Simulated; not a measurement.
The input, for the program:

```yaml
crystal:
  periodic: [false, false, false]
  atoms:
    - {symbol: In, position_ang: [0.000000, -0.018790, 0.000553]}
    - {symbol: H, position_ang: [0.000000, 2.333049, -0.068435]}
    - {symbol: H, position_ang: [0.000000, -0.144290, -1.663229]}
    - {symbol: H, position_ang: [0.000000, -0.048336, 1.668675]}
basis:
  gaussian: {orbitals: def2-TZVPP}
total_charge: 1
magnetization: {spin_polarized: false, initial_magnetization: 3}
correlation: {method: bccd_t, electrons: outside_noble_gas}
```

```sh
$ dft run in.yaml --threads 1 --pin off --events-out ev --progress --plain --max-ram 2393MiB
```

The program prints:

```
707 factors; integrals over basis functions are off by at most 1.4e-3 eV
mean field evaluation 1: about -5179.4196 eV, gradient 8.3e0 eV
mean field evaluation 2: about -5179.4300 eV, gradient 8.3e0 eV
mean field evaluation 4: about -5180.2600 eV, gradient 8.6e-1 eV
mean field evaluation 8: about -5180.2713 eV, gradient 1.9e-2 eV
mean field evaluation 16: about -5180.5140 eV, gradient 2.5e0 eV
mean field evaluation 32: about -5180.5555 eV, gradient 1.0e-4 eV
mean field evaluation 64: about -5180.5521 eV, gradient 6.2e-3 eV
mean field evaluation 96: about -5180.5517 eV, gradient 4.6e-3 eV
mean field evaluation 128: about -5180.4633 eV, gradient 2.0e-1 eV
mean field evaluation 160: about -5178.5169 eV, gradient 5.8e0 eV
...
cycle   2  -2.13544714 eV  change    1.5e-3 eV  update   2.0e-3
cycle   3  -2.13448822 eV  change    9.6e-4 eV  update   9.4e-4
cycle   4  -2.13356942 eV  change    9.2e-4 eV  update   4.1e-4
cycle   5  -2.13330806 eV  change    2.6e-4 eV  update   1.6e-4
cycle   6  -2.13326767 eV  change    4.0e-5 eV  update   6.3e-5
cycle   7  -2.13328275 eV  change   -1.5e-5 eV  update   2.3e-5
cycle   8  -2.13329770 eV  change   -1.5e-5 eV  update   9.9e-6
cycle   9  -2.13330552 eV  change   -7.8e-6 eV  update   5.3e-6
cycle  10  -2.13330711 eV  change   -1.6e-6 eV  update   2.6e-6
cycle  11  -2.13330702 eV  change    8.8e-8 eV  update   1.2e-6
perturbative correction -0.05916074 eV, -0.0021741173 hartree
WARN: these amplitudes may be one of several solutions (largest doubles amplitude 0.15, level shift 3.22 eV)
Total energy: -5182.46374858 eV, -190.4520299601 hartree
```

Ran on 1 thread of Arm Neoverse V2, shared host: 69 s wall, 0.63 GiB peak host memory.
